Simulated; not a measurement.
Born–Oppenheimer molecular dynamics of F₂H₂Si (5 atoms, charge 0, multiplicity 1). It starts from a relaxed structure.

All numbers below come from an electronic-structure code, RKS r2SCANh/def2-SVP.

| Property | Result |
| --- | --- |
| ensemble | NVE (velocity Verlet) |
| time step | 1 fs |
| steps asked | 250 |
| starting velocities drawn for | 400 K |
| seed | 911808 |

Frames 2 fs apart, positions in Å.

Velocities at 150 fs (Å/ps):

```
Si 0.00 0.47 0.35
F 1.48 -0.20 -2.85
F -4.00 0.23 2.22
H 29.90 -14.89 0.35
H 17.39 0.96 1.65
```

```xyz
5
Properties=species:S:1:pos:R:3 time_fs=150 energy_less_start_eV=0.051 T=272
Si -0.023 -0.001 -0.014
F -0.007 0.005 1.614
F 1.506 -0.004 -0.551
H -0.731 1.256 -0.481
H -0.637 -1.228 -0.594
5
Properties=species:S:1:pos:R:3 time_fs=152 energy_less_start_eV=0.034 T=312
Si -0.023 0.000 -0.013
F -0.004 0.004 1.607
F 1.498 -0.004 -0.546
H -0.667 1.220 -0.476
H -0.603 -1.225 -0.583
5
Properties=species:S:1:pos:R:3 time_fs=154 energy_less_start_eV=0.082 T=195
Si -0.022 0.001 -0.012
F -0.001 0.003 1.600
F 1.490 -0.003 -0.541
H -0.610 1.199 -0.473
H -0.579 -1.228 -0.564
5
Properties=species:S:1:pos:R:3 time_fs=156 energy_less_start_eV=0.078 T=205
Si -0.021 0.001 -0.011
F 0.002 0.002 1.592
F 1.483 -0.002 -0.536
H -0.582 1.221 -0.481
H -0.570 -1.244 -0.538
5
Properties=species:S:1:pos:R:3 time_fs=158 energy_less_start_eV=0.055 T=258
Si -0.018 -0.001 -0.010
F 0.004 0.001 1.585
F 1.477 -0.001 -0.531
H -0.580 1.277 -0.499
H -0.579 -1.269 -0.510
5
Properties=species:S:1:pos:R:3 time_fs=160 energy_less_start_eV=0.094 T=164
Si -0.017 -0.002 -0.009
F 0.007 0.000 1.578
F 1.474 0.000 -0.526
H -0.591 1.328 -0.513
H -0.601 -1.292 -0.478
5
Properties=species:S:1:pos:R:3 time_fs=162 energy_less_start_eV=0.118 T=104
Si -0.016 -0.002 -0.010
F 0.009 -0.001 1.574
F 1.474 0.001 -0.522
H -0.601 1.345 -0.514
H -0.630 -1.302 -0.442
5
Properties=species:S:1:pos:R:3 time_fs=164 energy_less_start_eV=0.079 T=199
Si -0.018 -0.001 -0.012
F 0.011 -0.002 1.571
F 1.476 0.002 -0.519
H -0.605 1.318 -0.499
H -0.660 -1.292 -0.406
5
Properties=species:S:1:pos:R:3 time_fs=166 energy_less_start_eV=0.048 T=277
Si -0.021 0.000 -0.015
F 0.013 -0.003 1.570
F 1.481 0.003 -0.517
H -0.608 1.260 -0.476
H -0.690 -1.267 -0.374
5
Properties=species:S:1:pos:R:3 time_fs=168 energy_less_start_eV=0.081 T=198
Si -0.026 0.001 -0.018
F 0.015 -0.003 1.572
F 1.488 0.003 -0.516
H -0.622 1.208 -0.459
H -0.721 -1.239 -0.352
5
Properties=species:S:1:pos:R:3 time_fs=170 energy_less_start_eV=0.078 T=204
Si -0.030 0.001 -0.021
F 0.017 -0.004 1.575
F 1.496 0.003 -0.515
H -0.659 1.194 -0.459
H -0.755 -1.220 -0.347
5
Properties=species:S:1:pos:R:3 time_fs=172 energy_less_start_eV=0.044 T=287
Si -0.034 0.000 -0.023
F 0.019 -0.003 1.579
F 1.504 0.003 -0.515
H -0.715 1.220 -0.477
H -0.789 -1.215 -0.358
```

Of the whole run (250 fs, mean temperature of the second half 199 K): The conserved energy stayed within 0.68 meV per atom of its start (net change 0.32 meV per atom), so the integration is sound. Over the second half the temperature averaged 0.50 of the 400 K drawn at the start: a run that starts near a minimum puts about half its kinetic energy into the potential. A run of 0.25 ps of so small a system gives no equilibrium averages.

The run took 8.5 min on 1 thread of Arm Neoverse V1 (shared host), peak memory 0.11 GiB.
